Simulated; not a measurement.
System: C2H3S, charge 0, multiplicity 2. SMILES: [CH]1CS1
Geometry: optimised at B3LYP-D3(BJ)/def2-TZVP.

Wanted: atomisation energy, in kcal/mol. Terms: frozen cores in correlated levels; 6-311+G** with 5d, 6d on Na to Ar; 6-31G* and kin with 6d, 5d where marked; no dispersion term unless named; LANL2DZ with its own core potentials from Na on; open shells spin-unrestricted; atomisation electronic, to ground-state atoms; non-relativistic; no spin-orbit coupling. CBS marks a two-point X^-3 extrapolation of the correlation energy; Hartree-Fock from the larger set. The bracket is a focal-point correction in the basis named. First-principles rows: single points at B3LYP-D3(BJ) geometries.

Coupled cluster is a level with limits of its own, used here on species with T1 under 0.025 (0.045 for open shells) and stable references: RI-MP2/CBS(cc-pV(T+d)Z,cc-pV(Q+d)Z)+[CCSD(T)-MP2]/cc-pV(T+d)Z.

Value to compare with, RI-MP2/CBS(cc-pV(T+d)Z,cc-pV(Q+d)Z)+[CCSD(T)-MP2]/cc-pV(T+d)Z: 515.6 kcal/mol.

```json
[
 {"level": "B3LYP/STO-3G", "program": "unnamed code", "atomisation energy (kcal/mol)": "604.5", "difference": "88.9"},
 {"level": "B3LYP/3-21G", "program": "unnamed code", "atomisation energy (kcal/mol)": "479.2", "difference": "-36.4"},
 {"level": "B3LYP/LANL2DZ", "program": "unnamed code", "atomisation energy (kcal/mol)": "469.7", "difference": "-45.9"},
 {"level": "B3LYP/6-31G", "program": "unnamed code", "atomisation energy (kcal/mol)": "478.0", "difference": "-37.6"},
 {"level": "B3LYP/6-31G*", "program": "unnamed code", "atomisation energy (kcal/mol)": "510.5", "difference": "-5.1"},
 {"level": "B3LYP/6-31+G*", "program": "unnamed code", "atomisation energy (kcal/mol)": "506.2", "difference": "-9.4"},
 {"level": "B3LYP/6-31G**", "program": "unnamed code", "atomisation energy (kcal/mol)": "513.4", "difference": "-2.2"},
 {"level": "B3LYP/def2-SVP", "program": "unnamed code", "atomisation energy (kcal/mol)": "514.2", "difference": "-1.4"},
 {"level": "B3LYP/cc-pVDZ", "program": "unnamed code", "atomisation energy (kcal/mol)": "503.1", "difference": "-12.5"},
 {"level": "B3LYP/6-311+G**", "program": "unnamed code", "atomisation energy (kcal/mol)": "507.0", "difference": "-8.6"},
 {"level": "B3LYP/def2-TZVPD", "program": "unnamed code", "atomisation energy (kcal/mol)": "513.5", "difference": "-2.1"}
]
```

Among the 10 habitual levels, B3LYP/STO-3G lies farthest from RI-MP2/CBS(cc-pV(T+d)Z,cc-pV(Q+d)Z)+[CCSD(T)-MP2]/cc-pV(T+d)Z (88.9 kcal/mol) and B3LYP/def2-SVP nearest (-1.4); 1 of 10 lie above it, and their mean absolute difference is 24.8 kcal/mol, the median 10.9. One case shows no general order.

The sets are all those run for this method; left out are runs that failed, that the program found above a lower state of the same kind, or whose <S^2> lies over 0.5 above the pure value.
